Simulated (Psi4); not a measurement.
**C3H5N (isocyanoethane) at M06-L/cc-pVDZ**

What is the vertical ionisation energy of C3H5N (isocyanoethane) at M06-L/cc-pVDZ? 

The results are computed with Psi4 1.11.

2 further runs of the same task are left out: 1 that didn't finish, 1 set aside as unsound or not needed.

**1. The structure to begin with**

C3H5N: 9 atoms, total charge 0, spin state singlet. As SMILES, `[C-]#[N+]CC`. The coordinates come from a PBE0-D4/def2-TZVP relaxation.

Bond lengths: C1–N2 1.165 Å, N2–C3 1.417 Å, C3–C4 1.518 Å, C3–H5 1.093 Å, C3–H6 1.093 Å, C4–H7 1.091 Å, C4–H8 1.091 Å, C4–H9 1.091 Å. Some angles: C1–N2–C3 178.6°, N2–C3–C4 111.8°, N2–C3–H5 108.0°, N2–C3–H6 108.0°, C4–C3–H5 110.8°, C4–C3–H6 110.8°, C3–C4–H7 110.8°, C3–C4–H8 110.8°, C3–C4–H9 109.7°, H5–C3–H6 107.3°.

**2. Energy and gradient at M06-L/cc-pVDZ**

File input.inp:

```
memory 2.2 GB

molecule geom {
  C      1.232650     0.046730    -2.266050
  N      0.858980     0.253530    -1.182610
  C      0.382160     0.480090     0.131970
  C     -0.724640    -0.489270     0.504440
  H      1.227830     0.386240     0.818170
  H      0.029280     1.513070     0.189220
  H     -0.368360    -1.519080     0.457970
  H     -1.572560    -0.386940    -0.173920
  H     -1.065320    -0.284360     1.520790
  units angstrom
  symmetry c1
}

set puream true
set e_convergence 1e-09
set d_convergence 1e-08
set scf_type pk
set dft_radial_points 99
set dft_spherical_points 590

e, wfn = gradient('m06-l/cc-pVDZ', return_wfn=True)
oeprop(wfn, 'DIPOLE', 'QUADRUPOLE', 'WIBERG_LOWDIN_INDICES')
```

Started as:

```console
$ psi4 -n 1 input.inp input.out
```

input.out:

```text
Psi4 1.11 release

gradient() will perform analytic gradient computation.

   => Loading Basis Set <=

    Name: CC-PVDZ
    Role: ORBITAL
    Keyword: BASIS

         ---------------------------------------------------------
                                   SCF
                              RKS Reference
                        1 Threads,   2098 MiB Core
         ---------------------------------------------------------

  ==> Geometry <==

    Molecular point group: c1
    Full point group: C1

    Geometry (in Angstrom), charge = 0, multiplicity = 1:

       Center              X                  Y                   Z               Mass
    ------------   -----------------  -----------------  -----------------  -----------------
         C            0.852076842909    -0.020626533286    -1.661393571614    12.000000000000
         N            0.478406842909     0.186173466714    -0.577953571614    14.003074004430
         C            0.001586842909     0.412733466714     0.736626428386    12.000000000000
         C           -1.105213157091    -0.556626533286     1.109096428386    12.000000000000
         H            0.847256842909     0.318883466714     1.422826428386     1.007825032230
         H           -0.351293157091     1.445713466714     0.793876428386     1.007825032230
         H           -0.748933157091    -1.586436533286     1.062626428386     1.007825032230
         H           -1.953133157091    -0.454296533286     0.430736428386     1.007825032230
         H           -1.445893157091    -0.351716533286     2.125446428386     1.007825032230

  Running in c1 symmetry.

  Rotational constants: A =      0.94292  B =      0.17174  C =      0.15359 [cm^-1]
  Rotational constants: A =  28268.01195  B =   5148.54726  C =   4604.57192 [MHz]
  Nuclear repulsion =  105.715644660212362

  Charge       = 0
  Multiplicity = 1
  Electrons    = 30
  Nalpha       = 15
  Nbeta        = 15

  ==> Algorithm <==

  SCF Algorithm Type is PK.
  DIIS enabled.
  MOM disabled.
  Fractional occupation disabled.
  Guess Type is SAD.
  Energy threshold   = 1.00e-09
  Density threshold  = 1.00e-08
  Integral threshold = 1.00e-12

  ==> Primary Basis <==

  Basis Set: CC-PVDZ
    Blend: CC-PVDZ
    Number of shells: 39
    Number of basis functions: 81
    Number of Cartesian functions: 85
    Spherical Harmonics?: true
    Max angular momentum: 2

  ==> DFT Potential <==

   => LibXC <=

    Version 7.1.2

   => Composite Functional: M06-L <=

    M06-L Meta-GGA XC Functional

    Deriv               =              1
    GGA                 =           TRUE
    Meta                =           TRUE

    Exchange Hybrid     =          FALSE
    MP2 Hybrid          =          FALSE

   => Exchange Functionals <=

    1.0000   XC_MGGA_X_M06_L

   => Correlation Functionals <=

    1.0000   XC_MGGA_C_M06_L

   => LibXC Density Thresholds  <==

    XC_MGGA_C_M06_L:  1.00E-12
    XC_MGGA_X_M06_L:  1.00E-15

   => Molecular Quadrature <=

    Radial Scheme          =       TREUTLER
    Pruning Scheme         =           NONE
    Nuclear Scheme         =       TREUTLER

    Blocking Scheme        =         OCTREE
    BS radius alpha        =              1
    Pruning alpha          =              1
    Radial Points          =             99
    Spherical Points       =            590
    Total Points           =         495043
    Total Blocks           =           3525
    Max Points             =            256
    Max Functions          =             81
    Weights Tolerance      =       1.00E-15

  ==> Integral Setup <==

  Using in-core PK algorithm.
   Calculation information:
      Number of atoms:                   9
      Number of AO shells:              39
      Number of primitives:            113
      Number of atomic orbitals:        85
      Number of basis functions:        81

      Integral cutoff                 1.00e-12
      Number of threads:                 1

  Performing in-core PK
  Using 11032362 doubles for integral storage.
  We computed 303217 shell quartets total.
  Whereas there are 304590 unique shell quartets.

  ==> DiskJK: Disk-Based J/K Matrices <==

    J tasked:                  Yes
    K tasked:                   No
    wK tasked:                  No
    Memory [MiB]:              328
    Schwarz Cutoff:          1E-12

  Cached 33.3% of DFT collocation blocks in 0.896 [GiB].

  Minimum eigenvalue in the overlap matrix is 4.7665526870E-03.
  Reciprocal condition number of the overlap matrix is 8.5981670120E-04.
    Using symmetric orthogonalization.

  ==> Pre-Iterations <==

  SCF Guess: Superposition of Atomic Densities via on-the-fly atomic UHF (no occupation information).

   -------------------------
    Irrep   Nso     Nmo
   -------------------------
     A         81      81
   -------------------------
    Total      81      81
   -------------------------

  ==> Iterations <==

                        Total Energy        Delta E     RMS |[F,P]|

   @RKS iter SAD:  -171.36664254836472   -1.71367e+02   0.00000e+00
   @RKS iter   1:  -171.74290250559025   -3.76260e-01   8.64090e-03 ADIIS/DIIS
   @RKS iter   2:  -171.55603652496845    1.86866e-01   1.15527e-02 ADIIS/DIIS
   @RKS iter   3:  -171.96561358617899   -4.09577e-01   4.00132e-03 ADIIS/DIIS
   @RKS iter   4:  -172.01434311780466   -4.87295e-02   1.12013e-03 ADIIS/DIIS
   @RKS iter   5:  -172.01780587484416   -3.46276e-03   2.01118e-04 ADIIS/DIIS
   @RKS iter   6:  -172.01793745978142   -1.31585e-04   5.79448e-05 DIIS
   @RKS iter   7:  -172.01794806930485   -1.06095e-05   1.87088e-05 DIIS
   @RKS iter   8:  -172.01794925444173   -1.18514e-06   4.50032e-06 DIIS
   @RKS iter   9:  -172.01794931886351   -6.44218e-08   9.47606e-07 DIIS
   @RKS iter  10:  -172.01794932193900   -3.07548e-09   1.87519e-07 DIIS
   @RKS iter  11:  -172.01794932208324   -1.44240e-10   2.36174e-08 DIIS
   @RKS iter  12:  -172.01794932208600   -2.75691e-12   6.07510e-09 DIIS
  Energy and wave function converged.

  ==> Post-Iterations <==

   Electrons on quadrature grid:
      Ntotal   =   29.9999976621 ; deviation = -2.338e-06

    Orbital Energies [Eh]
    ---------------------

    Doubly Occupied:

       1A    -14.209930     2A    -10.132485     3A    -10.079137
       4A    -10.076403     5A     -0.920442     6A     -0.764113
       7A     -0.648049     8A     -0.513008     9A     -0.459771
      10A     -0.416160    11A     -0.370964    12A     -0.362216
      13A     -0.305899    14A     -0.301124    15A     -0.261428

    Virtual:

      16A      0.008862    17A      0.009514    18A      0.066106
      19A      0.100641    20A      0.101197    21A      0.119025
      22A      0.150998    23A      0.160901    24A      0.197166
      25A      0.310721    26A      0.386292    27A      0.392204
      28A      0.420560    29A      0.429648    30A      0.481495
      31A      0.535018    32A      0.559713    33A      0.567330
      34A      0.585185    35A      0.603660    36A      0.623957
      37A      0.639364    38A      0.644774    39A      0.652357
      40A      0.811563    41A      0.813678    42A      0.858024
      43A      0.984366    44A      1.006504    45A      1.016192
      46A      1.143658    47A      1.147751    48A      1.158153
      49A      1.194120    50A      1.284004    51A      1.374300
      52A      1.390608    53A      1.396744    54A      1.459014
      55A      1.484846    56A      1.531188    57A      1.570658
      58A      1.597386    59A      1.618925    60A      1.646169
      61A      1.656708    62A      1.695834    63A      1.736088
      64A      1.812467    65A      1.884702    66A      1.927484
      67A      1.956467    68A      1.977724    69A      2.071360
      70A      2.104602    71A      2.195429    72A      2.223025
      73A      2.283103    74A      2.408384    75A      2.452193
      76A      2.466107    77A      2.536876    78A      2.563848
      79A      2.764927    80A      2.772736    81A      3.230328

    Final Occupation by Irrep:
              A
    DOCC [    15 ]
    NA   [    15 ]
    NB   [    15 ]

  @RKS Final Energy:  -172.01794932208600

   => Energetics <=

    Nuclear Repulsion Energy =            105.7156446602123623
    One-Electron Energy =                -439.4582187573396936
    Two-Electron Energy =                 186.7306818593851574
    DFT Exchange-Correlation Energy =     -25.0060570843438263
    Empirical Dispersion Energy =           0.0000000000000000
    VV10 Nonlocal Energy =                  0.0000000000000000
    Total Energy =                       -172.0179493220859968

Computation Completed

Properties will be evaluated at   0.000000,   0.000000,   0.000000 [a0]

Properties computed using the SCF density matrix

 Multipole Moments:

 ------------------------------------------------------------------------------------
     Multipole            Electronic (a.u.)      Nuclear  (a.u.)        Total (a.u.)
 ------------------------------------------------------------------------------------

 L = 1.  Multiply by 2.5417464519 to convert [e a0] to [Debye]
 Dipole X            :          2.8471078           -3.4250241           -0.5779163
 Dipole Y            :          0.7771595           -0.5891335            0.1880261
 Dipole Z            :         -4.0337023            5.4722932            1.4385909
 Magnitude           :                                                    1.5616929

 ------------------------------------------------------------------------------------

	total time  =         62 seconds =       1.03 minutes

         ------------------------------------------------------------
                                   SCF GRAD
         ------------------------------------------------------------

  ==> Geometry <==

    Molecular point group: c1
    Full point group: C1

    Geometry (in Angstrom), charge = 0, multiplicity = 1:

       Center              X                  Y                   Z               Mass
    ------------   -----------------  -----------------  -----------------  -----------------
         C            0.852076842909    -0.020626533286    -1.661393571614    12.000000000000
         N            0.478406842909     0.186173466714    -0.577953571614    14.003074004430
         C            0.001586842909     0.412733466714     0.736626428386    12.000000000000
         C           -1.105213157091    -0.556626533286     1.109096428386    12.000000000000
         H            0.847256842909     0.318883466714     1.422826428386     1.007825032230
         H           -0.351293157091     1.445713466714     0.793876428386     1.007825032230
         H           -0.748933157091    -1.586436533286     1.062626428386     1.007825032230
         H           -1.953133157091    -0.454296533286     0.430736428386     1.007825032230
         H           -1.445893157091    -0.351716533286     2.125446428386     1.007825032230

  Nuclear repulsion =  105.715644660212362

  ==> Basis Set <==

  Basis Set: CC-PVDZ
    Blend: CC-PVDZ
    Number of shells: 39
    Number of basis functions: 81
    Number of Cartesian functions: 85
    Spherical Harmonics?: true
    Max angular momentum: 2

  ==> DirectJKGrad: Integral-Direct SCF Gradients <==

    Gradient:                    1
    J tasked:                  Yes
    K tasked:                   No
    wK tasked:                  No
    Integrals threads:           1
    Schwarz Cutoff:          1E-12

  ==> DFT Potential <==

   => LibXC <=

    Version 7.1.2

   => Composite Functional: M06-L <=

    M06-L Meta-GGA XC Functional

    Deriv               =              1
    GGA                 =           TRUE
    Meta                =           TRUE

    Exchange Hybrid     =          FALSE
    MP2 Hybrid          =          FALSE

   => Exchange Functionals <=

    1.0000   XC_MGGA_X_M06_L

   => Correlation Functionals <=

    1.0000   XC_MGGA_C_M06_L

   => LibXC Density Thresholds  <==

    XC_MGGA_C_M06_L:  1.00E-12
    XC_MGGA_X_M06_L:  1.00E-15

   => Molecular Quadrature <=

    Radial Scheme          =       TREUTLER
    Pruning Scheme         =           NONE
    Nuclear Scheme         =       TREUTLER

    Blocking Scheme        =         OCTREE
    BS radius alpha        =              1
    Pruning alpha          =              1
    Radial Points          =             99
    Spherical Points       =            590
    Total Points           =         495043
    Total Blocks           =           3525
    Max Points             =            256
    Max Functions          =             81
    Weights Tolerance      =       1.00E-15

  -Total Gradient:
     Atom            X                  Y                   Z
    ------   -----------------  -----------------  -----------------
       1       -0.013510490884     0.007435434413     0.039081797212
       2        0.011946870984    -0.006940357067    -0.035199686865
       3        0.004440424440     0.004796372896     0.000125314764
       4       -0.004347121894    -0.004169254869     0.000822807887
       5       -0.003511272236    -0.000624832491    -0.003015011843
       6        0.000660659486    -0.004544636722    -0.000824085753
       7       -0.000833092062     0.004214839512     0.000100916024
       8        0.003557587825     0.000085296751     0.002405124220
       9        0.001594397060    -0.000249814951    -0.003487679321

	total time  =         12 seconds =       0.20 minutes

Properties will be evaluated at   0.000000,   0.000000,   0.000000 [a0]
OEProp: No title given, name of density matrix used for the following properties is 'SCF density'

 Multipole Moments:

 ------------------------------------------------------------------------------------
     Multipole            Electronic (a.u.)      Nuclear  (a.u.)        Total (a.u.)
 ------------------------------------------------------------------------------------

 L = 1.  Multiply by 2.5417464519 to convert [e a0] to [Debye]
 Dipole X            :          2.8471078           -3.4250241           -0.5779163
 Dipole Y            :          0.7771595           -0.5891335            0.1880261
 Dipole Z            :         -4.0337023            5.4722932            1.4385909
 Magnitude           :                                                    1.5616929

 L = 2.  Multiply by 1.3450342976 to convert [e a0^2] to [Debye ang]
 Quadrupole XX       :        -92.0833909           73.5453707          -18.5380201
 Quadrupole XY       :        -23.3226977           23.4239632            0.1012656
 Quadrupole XZ       :         79.0420893          -76.9945754            2.0475139
 Quadrupole YY       :        -46.6613371           29.1574356          -17.5039016
 Quadrupole YZ       :         12.2443315          -12.3384209           -0.0940895
 Quadrupole ZZ       :       -157.4131922          135.7817779          -21.6314143
 Traceless XX        :          6.6359159           -5.9494907            0.6864252
 Traceless YY        :         52.0579696          -50.3374258            1.7205438
 Traceless ZZ        :        -58.6938855           56.2869165           -2.4069690

 ------------------------------------------------------------------------------------

  Wiberg Bond Indices using Orthogonal Lowdin Orbitals:

  Irrep: 1 Size: 9 x 9

                 1                   2                   3                   4                   5

    1     0.00000000000000     3.01874376141534     0.17623046563252     0.02936670921712     0.02845563441041
    2     3.01874376141534     0.00000000000000     1.13026390929836     0.06005350649366     0.04350179072310
    3     0.17623046563252     1.13026390929836     0.00000000000000     1.09495541829818     0.93032779978110
    4     0.02936670921712     0.06005350649366     1.09495541829818     0.00000000000000     0.05127014923643
    5     0.02845563441041     0.04350179072310     0.93032779978110     0.05127014923643     0.00000000000000
    6     0.02846067140976     0.04350023942180     0.93032186048191     0.05126908585163     0.04148590221184
    7     0.00214153752025     0.00439277740934     0.05357397919158     0.96156476431828     0.00345995501680
    8     0.00214140928808     0.00439268422523     0.05357370278388     0.96156318459420     0.01281677745252
    9     0.00508091983714     0.01095079564794     0.05762939633001     0.95643216643639     0.00290214963568

                 6                   7                   8                   9

    1     0.02846067140976     0.00214153752025     0.00214140928808     0.00508091983714
    2     0.04350023942180     0.00439277740934     0.00439268422523     0.01095079564794
    3     0.93032186048191     0.05357397919158     0.05357370278388     0.05762939633001
    4     0.05126908585163     0.96156476431828     0.96156318459420     0.95643216643639
    5     0.04148590221184     0.00345995501680     0.01281677745252     0.00290214963568
    6     0.00000000000000     0.01281666361486     0.00346010548134     0.00290190689645
    7     0.01281666361486     0.00000000000000     0.04082239901806     0.04088571381781
    8     0.00346010548134     0.04082239901806     0.00000000000000     0.04088583212416
    9     0.00290190689645     0.04088571381781     0.04088583212416     0.00000000000000

  Atomic Valences:

 #  #
 Irrep: 1
      1:    3.290621108730623
      2:    4.315799464634784
      3:    4.426876531797537
      4:    4.166474984445894
      5:    1.114220158467886
      6:    1.114216435369581
      7:    1.119657789906975
      8:    1.119656094967470
      9:    1.117668880725584

    Psi4 run time: 0:01:13.87
```

Run time: 76 s. Hardware: 1 thread of AMD EPYC 7R43 (Zen 3), shared host; peak memory 1.2 GiB.

(Part 1 of 2 ends here.)
